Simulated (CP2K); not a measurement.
# BCl2 (SMILES Cl[B]Cl): GFN1-xTB

What is the energy change on altering one bond length of BCl2 at GFN1-xTB? 

Program for the calculation: CP2K 2026.2.

5 further runs of the same task are left out: 3 that didn't finish, 2 set aside as unsound or not needed.

## 1. The system as given

BCl2: 3 atoms, total charge 0, spin state doublet. As SMILES, `Cl[B]Cl`. The coordinates come from a PBE0-D4/def2-TZVP relaxation.

Bond lengths: Cl1–B2 1.720 Å, B2–Cl3 1.720 Å. Angles: Cl1–B2–Cl3 125.4°.

## 2. The energy at GFN1-xTB

molecule.xyz

```xyz
3

Cl     0.371500    -1.525600     0.030000
B     -0.463900    -0.050300    -0.256900
Cl     0.081500     1.511100     0.213700
```

gas.inp

```
&GLOBAL
   PROJECT gas
   RUN_TYPE ENERGY
   PRINT_LEVEL MEDIUM
&END GLOBAL

&FORCE_EVAL
   METHOD QS
   &DFT
      MULTIPLICITY 2
      SPIN_POLARIZED T
      ! Quickstep
      &QS
         METHOD XTB
         EPS_DEFAULT 1.0E-10
         &XTB
            GFN_TYPE TBLITE
            &TBLITE
               METHOD GFN1
            &END TBLITE
            CHECK_ATOMIC_CHARGES F
         &END XTB
      &END QS
      ! no periodic images
      &POISSON
         PERIODIC NONE
         POISSON_SOLVER ANALYTIC
      &END POISSON
      &SCF
         SCF_GUESS ATOMIC
         EPS_SCF 1.0E-07
         MAX_SCF 150
         ADDED_MOS 4
         &DIAGONALIZATION
            ALGORITHM STANDARD
         &END DIAGONALIZATION
         &MIXING
            METHOD DIRECT_P_MIXING
            ALPHA 0.4
         &END MIXING
         &SMEAR ON
            METHOD FERMI_DIRAC
            ELECTRONIC_TEMPERATURE [K] 300
         &END SMEAR
      &END SCF
      ! extra output
      &PRINT
         &MOMENTS
            PERIODIC F
            REFERENCE COM
            MAX_MOMENT 1
         &END MOMENTS
         &MO ON
            ENERGIES T
            OCCUPATION_NUMBERS T
            NDIGITS 6
            &EACH
               QS_SCF 0
            &END EACH
            ADD_LAST NUMERIC
         &END MO
         &HIRSHFELD OFF
         &END HIRSHFELD
      &END PRINT
   &END DFT
   ! structure
   &SUBSYS
      &CELL
         ABC 12.8 15 12.5
         PERIODIC NONE
      &END CELL
      &TOPOLOGY
         COORD_FILE_NAME molecule.xyz
         COORD_FILE_FORMAT XYZ
         &CENTER_COORDINATES
         &END CENTER_COORDINATES
      &END TOPOLOGY
   &END SUBSYS
&END FORCE_EVAL
```

On the command line:

```bash
$ OMP_NUM_THREADS=1 cp2k.psmp -i gas.inp -o gas.out
```

The program printed:

```text
CP2K| version string:                                       CP2K version 2026.2
[...]
 GLOBAL| Method name                                                        CP2K
[...]
 GLOBAL| Run type                                                         ENERGY
[...]
                             - Atoms:                                          3
[...]
                             - Spherical basis functions:                     22
[...]
 Number of electrons:                                                          9
[...]
  *** SCF run converged in    10 steps ***
[...]
  Fermi energy:                                                -0.33433694557146
[...]
 TB_DIPOLE| Moment [Debye]         -0.82884408      -0.05197306      -0.45473232
 TB_DIPOLE| Derivative [a.u.]       0.00000000       0.00000000       0.00000000
[...]
 ENERGY| Total FORCE_EVAL ( QS ) energy [hartree]             -9.900216093111062
[...]
```

Run time: 0.28 s. Hardware: 1 thread of Arm Neoverse V1, shared host.

## 3. The distorted shape at the same level

molecule.xyz

```xyz
3

Cl     0.098814    -2.306260    -0.205288
B     -0.736586    -0.830960    -0.492188
Cl     0.081500     1.511100     0.213700
```

qs.inp

```
&GLOBAL
 PROJECT qs
 RUN_TYPE ENERGY
 PRINT_LEVEL MEDIUM
&END GLOBAL

&FORCE_EVAL
 METHOD QUICKSTEP
 &DFT
  CHARGE 0
  MULTIPLICITY 2
  UKS T
  &QS
   METHOD XTB
   EPS_DEFAULT 1.0E-10
   &XTB
    GFN_TYPE TBLITE
    &TBLITE
     METHOD GFN1
    &END TBLITE
    CHECK_ATOMIC_CHARGES F
   &END XTB
  &END QS
  &POISSON
   PERIODIC NONE
   POISSON_SOLVER ANALYTIC
  &END POISSON
  # SCF settings
  &SCF
   SCF_GUESS ATOMIC
   EPS_SCF 1.0E-07
   MAX_SCF 150
   ADDED_MOS 4
   &DIAGONALIZATION
    ALGORITHM STANDARD
   &END DIAGONALIZATION
   &MIXING
    METHOD DIRECT_P_MIXING
    ALPHA 0.4
   &END MIXING
   &SMEAR ON
    METHOD FERMI_DIRAC
    ELECTRONIC_TEMPERATURE [K] 300
   &END SMEAR
  &END SCF
  # extra output
  &PRINT
   &MOMENTS
    PERIODIC F
    REFERENCE COM
    MAX_MOMENT 1
   &END MOMENTS
   &MO ON
    ENERGIES T
    OCCUPATION_NUMBERS T
    NDIGITS 6
    &EACH
     QS_SCF 0
    &END EACH
    ADD_LAST NUMERIC
   &END MO
   &HIRSHFELD OFF
   &END HIRSHFELD
  &END PRINT
 &END DFT
 &SUBSYS
  &CELL
   ABC [angstrom] 12.8 15.8 12.7
   PERIODIC NONE
  &END CELL
  &TOPOLOGY
   COORD_FILE_NAME molecule.xyz
   COORD_FILE_FORMAT XYZ
   &CENTER_COORDINATES
   &END CENTER_COORDINATES
  &END TOPOLOGY
 &END SUBSYS
&END FORCE_EVAL
```

On the command line:

```bash
$ OMP_NUM_THREADS=1 cp2k.psmp -i qs.inp > qs.out 2>&1
```

The program printed:

```text
CP2K| version string:                                       CP2K version 2026.2
[...]
 GLOBAL| Method name                                                        CP2K
[...]
 GLOBAL| Run type                                                         ENERGY
[...]
                             - Atoms:                                          3
[...]
                             - Spherical basis functions:                     22
[...]
 Number of electrons:                                                          9
[...]
  *** SCF run converged in    25 steps ***
[...]
  Fermi energy:                                                -0.41529127037736
[...]
 TB_DIPOLE| Moment [Debye]         -1.26367443      -4.29663445      -1.16655040
 TB_DIPOLE| Derivative [a.u.]       0.00000000       0.00000000       0.00000000
[...]
 ENERGY| Total FORCE_EVAL ( QS ) energy [hartree]             -9.826315326174315
[...]
```

Wall time 0.3 s (1 thread of Arm Neoverse V1, shared host).

## 4. Results

Level: GFN1-xTB.

| quantity | value |
| --- | --- |
| first shape: total energy | -9.90022 Eh |
| first shape: dipole moment (from atomic charges alone) | 0.95 D |
| first shape: HOMO energy (highest over α and β) | -9.43 eV |
| first shape: LUMO energy (lowest over α and β) | -8.76 eV |
| distorted shape: total energy | -9.82632 Eh |
| distorted shape: dipole moment (from atomic charges alone) | 4.63 D |
| distorted shape: HOMO energy (highest over α and β) | -11.53 eV |
| distorted shape: LUMO energy (lowest over α and β) | -11.07 eV |
| energy change with the B2–Cl3 bond stretched from 1.720 to 2.579 Å | 2.011 eV |

**Reading.** With the B2–Cl3 bond stretched from 1.720 to 2.579 Å the energy rises by 2.01 eV (46 kcal/mol). The first shape isn't relaxed at this level, so the change isn't measured from a minimum. The dipole (first shape) comes from point charges on the atoms alone, without atomic dipoles, so it is partial. The dipole (distorted shape) comes from point charges on the atoms alone, without atomic dipoles, so it is partial.
